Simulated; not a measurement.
The C1–H3 bond of C2H6 (SMILES CC) is stretched (multiplicity 1, the rest rigid).
Geometry at rest (charge 0, multiplicity 1):
```xyz
8

C     -0.75866     0.08124    -0.01306
C      0.75866    -0.08124     0.01306
H     -1.21870    -0.60098    -0.73078
H     -1.04441     1.09686    -0.29418
H     -1.19697    -0.12538     0.96539
H      1.04441    -1.09686     0.29418
H      1.21870     0.60098     0.73078
H      1.19697     0.12538    -0.96539
```

Correlated levels freeze the cores.

Programs: an electronic-structure code (Gaussian basis) for Hartree–Fock, density functionals and correlated methods. Values without a source in brackets are computed.

FIC-MRCISD+Q on CASSCF(2,2)/cc-pVTZ, total energies (hartree):

| R (Å) | CASSCF | MRCISD | weight c² of the reference |
|---|---|---|---|
| 1.092 | -79.275716 | -79.628670 | 0.90173 |
| 1.911 | -79.175379 | -79.517553 | 0.90097 |
| 3.494 | -79.115554 | -79.450671 | 0.90265 |

Q: Add the Davidson correction (E_MRCISD − E_CASSCF)(1 − c²)/c² and give the energies above the first point at the three levels.

A: 
Corrections (hartree): -0.038467, -0.037612, -0.036143. Above the first point (kcal/mol):
- R = 1.911 Å: CASSCF 63.0, MRCISD 69.7, with the correction 70.3
- R = 3.494 Å: CASSCF 100.5, MRCISD 111.7, with the correction 113.2

The program is a quantum-chemistry and plane-wave code.
